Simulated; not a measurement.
# Sc: response to strain

Sc is deformed so: xy engineering shear strain of -1 %. What stress and forces result, by LAPW, PAW and all-electron datasets made for the crystal?

Program: an electronic-structure code. Level of theory: DFT PBE, scalar-relativistic. These are calculated values, not measurements.

1 further run of the same task is left out (set aside as unsound or not needed).

### Step 1. The system as given

It takes space group Im-3m (No. 229, cubic). The conventional cell has a = 3.677 Å, b = 3.677 Å, c = 3.677 Å, α = 90.00°, β = 90.00°, γ = 90.00°. Sc (site symmetry m-3m) is surrounded by 8 Sc at 3.18 Å.

Coordinates:

```
Sc
1.0
    -1.83873    1.83873    1.83873
     1.83873   -1.83873    1.83873
     1.83873    1.83873   -1.83873
Sc
1
Direct
  0.00000 0.00000 0.00000
```

### Step 2. The deformed structure

Space group Im-3m before, Fmmm after.

### Step 3. LAPW, all electrons

The input, input.yaml:

```yaml
crystal:
  lattice:
    - [-1.8479187074, 1.8479187074, 1.838725082]
    - [1.8479187074, -1.8479187074, 1.838725082]
    - [1.8295314566, 1.8295314566, -1.838725082]
  atoms:
    - { symbol: Sc, position: [0.0, 0.0, 0.0] }
kpoints:
  mp_grid: { grid: [13, 13, 13] }
scf:
  occupations: { method: fermi_dirac, width: 0.05 }
hamiltonian:
  xc: pbe
  pseudopotentials: { kind: all_electron, lapw: { basis_error: 0.001 } }
output:
  forces: true
  stress: true
  eigenvalues: true
```

The program printed (excerpt; [...] marks lines left out):

```text
LAPW: plane waves up to 6.780 Å⁻¹, error target 1.0e-3 eV per atom; small_component_spin mean_spin; Sc in spheres of 1.587 Å, 11 of its electrons in bands, Dirac shells []
[...]
Pseudopotentials: kind: all_electron
Pseudopotential: Sc, LAPW, valence charge 11, Koelling and Harmon's equation, gaussian nucleus
Functional definition: PBE
[...]
Crystal: 1 atoms, lattice volume = 24.866 Å³
Basis set: ecut = 175.1645665232215 eV, 135 PW (Γ), exchange–correlation at level 2
Bands: 10, of which v1, the nominal top of the filled ones, is band 6 counted from 1 (5 counted from 0)
Symmetry: 8 space group operations
Space group: Fmmm (ITA 69), of the structure as read, at distance tolerance 2.9e-5 Å
k-points: 343 of 2197
[...]
SCF iter   1: F=—  HF=-20795.517857 eV  |F-HF|=—  |Δ(HF+E_count)|=         —  Δρ=1.54e-2  dr2=5.94e-2  ethr=5.38e-4  ⟨swp⟩=2.8  Hψ=25284  notcnv=0
[...]
SCF iter   6: F=-20795.459371 eV  HF=-20795.459371 eV  |F-HF|=4.37e-11  |Δ(HF+E_count)|=   1.48e-7  Δρ=8.64e-7  dr2=1.50e-10  ethr=6.57e-10  ⟨swp⟩=2.0  Hψ=10008  notcnv=0
[...]
SCF converged after 6 iterations
Free energy (F): -20795.459371 eV
[...]
E sigma→0 (E₀):  -20795.448732 eV
Entropy (-TS):   -0.021278 eV (-21.278 meV/atom)
Fermi energy:    9.576551 eV
[...]
--- Forces (eV/Å), atoms counted from 1 ---
  atom   1  Sc     0.00000000     0.00000000    -0.00000000
[...]
--- Stress (GPa, compression-positive) ---
        0.002576       0.319608      -0.000000
        0.319608       0.002576       0.000000
       -0.000000       0.000000       0.000759
  P = ⅓ Tr σ = 0.0020 GPa (0.020 kbar)
--- Band table (eV; the first three rows and the last of 343) ---
  k-point 0: bands = ["-40.0428", "-18.4510", "-18.4504", "-18.4496", "4.3616", "10.9719", "11.0126", "11.0558", "12.4039", "12.4049"]
[...]
```

It took 15 s on 1 thread, shared host.

Result: pressure 0.00 GPa; no gap.

### Step 4. PAW on the default files

input.yaml: that of step 3 with these lines changed.

```diff
@@ -13,3 +13,3 @@
   xc: pbe
-  pseudopotentials: { kind: all_electron, lapw: { basis_error: 0.001 } }
+  pseudopotentials: { kind: paw }
 output:
@@ -18 +18,2 @@
   eigenvalues: true
+  efg: { contact_densities: true }
```

The program printed (excerpt; [...] marks lines left out):

```text
[...]
Pseudopotentials: kind: paw
Pseudopotential: Sc, paw, valence charge 11, recommended cutoff 420 eV (normal)
[... 1 set-up line as earlier in the session ...]
[...]
Crystal: 1 atoms, lattice volume = 24.866 Å³
Basis set: ecut = 420 eV, 467 PW (Γ), exchange–correlation on 48×48×48 points (8 copies of the dense FFT grid, shifted against one another)
Bands: 10, of which v1, the nominal top of the filled ones, is band 6 counted from 1 (5 counted from 0)
[... 2 set-up lines as earlier in the session ...]
k-points: 343 of 2197
[...]
SCF iter   1: F=—  HF=-2135.715295 eV  |F-HF|=—  |Δ(HF+E_count)|=         —  Δρ=1.59e-3  dr2=5.85e-4  ethr=1.77e-3  ⟨swp⟩=4.1  Hψ=17957  notcnv=0
[...]
SCF iter   6: F=-2135.714898 eV  HF=-2135.714898 eV  |F-HF|=1.30e-9  |Δ(HF+E_count)|=   3.92e-9  Δρ=2.40e-6  dr2=1.95e-9  ethr=1.46e-10  ⟨swp⟩=2.0  Hψ=10172  notcnv=0
[...]
SCF converged after 6 iterations
Free energy (F): -2135.714898 eV
[...]
E sigma→0 (E₀):  -2135.704260 eV
Entropy (-TS):   -0.021276 eV (-21.276 meV/atom)
Fermi energy:    9.269465 eV
[...]
--- Forces (eV/Å), atoms counted from 1 ---
  atom   1  Sc     0.00000000     0.00000000     0.00000000
[...]
--- Stress (GPa, compression-positive) ---
       -0.000944       0.319779      -0.000000
        0.319779      -0.000944       0.000000
       -0.000000       0.000000      -0.002811
  P = ⅓ Tr σ = -0.0016 GPa (-0.016 kbar)
--- PAW observables at the nuclei: V_zz in 10²¹ V/m², potentials from the cell's mean, atoms counted from 1 ---
  atom   1  Sc V_zz =    -0.255004   η = 0.9628   by run symmetry: allowed
            electrostatic potential = -2368.185949 V   contact ρ = 48562.205162 e/Å³
--- Band table (eV; the first three rows and the last of 343) ---
  k-point 0: bands = ["-40.3482", "-18.7576", "-18.7569", "-18.7562", "4.0545", "10.6648", "10.7055", "10.7487", "12.0969", "12.0978"]
[...]
```

It took 6.2 s on 1 thread, shared host.

In short: pressure 0.00 GPa; no gap; Vzz Sc -0.26 (η = 0.96) (10²¹ V/m²).

### Step 5. Datasets made for this crystal

input.yaml: that of step 4 with these lines changed.

```diff
@@ -13,3 +13,3 @@
   xc: pbe
-  pseudopotentials: { kind: paw }
+  pseudopotentials: { kind: all_electron, datasets: crystal }
 output:
```

The program printed (excerpt; [...] marks lines left out):

```text
[...]
band count auto-derived: 11 (N_el = 11.0; filled up to band 6; 10 by the electrons, moments and atoms)
[...]
[... 1 set-up line as earlier in the session ...]
Pseudopotential: Sc, paw, valence charge 11, recommended cutoff 220 eV (normal), Koelling and Harmon's equation, gaussian nucleus
[... 1 set-up line as earlier in the session ...]
[...]
Crystal: 1 atoms, lattice volume = 24.866 Å³
Basis set: ecut = 220 eV, 177 PW (Γ), exchange–correlation on 32×32×32 points (8 copies of the dense FFT grid, shifted against one another)
Bands: 11, of which v1, the nominal top of the filled ones, is band 6 counted from 1 (5 counted from 0)
[... 2 set-up lines as earlier in the session ...]
k-points: 343 of 2197
[...]
SCF iter   1: F=—  HF=-20795.526369 eV  |F-HF|=—  |Δ(HF+E_count)|=         —  Δρ=2.60e-2  dr2=2.39e-1  ethr=2.18e-3  ⟨swp⟩=2.8  Hψ=20839  notcnv=0
[...]
In the spheres:  the bands' charges fall short by 7.4e-8 e at most (sound up to 1e-3)
Fermi energy:    9.576667 eV
[...]
  The terms above E_closure are by the made datasets' own strengths, without shells solved beside the bands.
--- Forces (eV/Å), atoms counted from 1 ---
  atom   1  Sc     0.00000000    -0.00000000    -0.00000000
[...]
--- Stress (GPa, compression-positive) ---
        0.002966       0.319603      -0.000000
        0.319603       0.002966       0.000000
       -0.000000       0.000000       0.001156
  P = ⅓ Tr σ = 0.0024 GPa (0.024 kbar)
--- PAW observables at the nuclei: V_zz in 10²¹ V/m², potentials from the cell's mean, atoms counted from 1 ---
  atom   1  Sc V_zz =    -0.258490   η = 0.9623   by run symmetry: allowed
            electrostatic potential = -2368.145259 V   contact ρ = 48608.011399 e/Å³
--- Band table (eV; the first three rows and the last of 343) ---
  k-point 0: bands = ["-40.0425", "-18.4508", "-18.4501", "-18.4494", "4.3617", "10.9720", "11.0127", "11.0559", "12.4040"]
[...]
```

Run time: 15 s. Hardware: 1 thread, shared host.

In short: pressure 0.00 GPa; no gap; Vzz Sc -0.26 (η = 0.96) (10²¹ V/m²).

### Step 6. Side by side

Stress (GPa, compression positive):

```tsv
method	xx	yy	zz	yz	xz	xy
LAPW	0.00	0.00	0.00	0.00	0.00	0.32
PAW	0.00	0.00	0.00	0.00	0.00	0.32
crystal datasets	0.00	0.00	0.00	0.00	0.00	0.32
```

| method | pressure (GPa) | Vzz Sc (10²¹ V/m²) | SCF cycles, all passes | time |
| --- | --- | --- | --- | --- |
| LAPW | 0.00 | – | 6 | 15 s |
| PAW | 0.00 | -0.26 | 6 | 6.2 s |
| crystal datasets | 0.00 | -0.26 | 7 | 15 s |

### Step 7. What came out

```
                                 quantity                                           value
                                 pressure  LAPW 0.00, PAW 0.00, crystal datasets 0.00 GPa
largest shear or deviatoric stress (LAPW)                                        0.32 GPa
```

The largest part of the stress beyond the pressure is 0.32 GPa in size, in the xy component. No run of the undeformed cell stands beside it, so the pressure holds what the given cell had before the change. PAW: stress within 0.01 GPa of LAPW. Crystal datasets: stress within 0.01 GPa of LAPW.
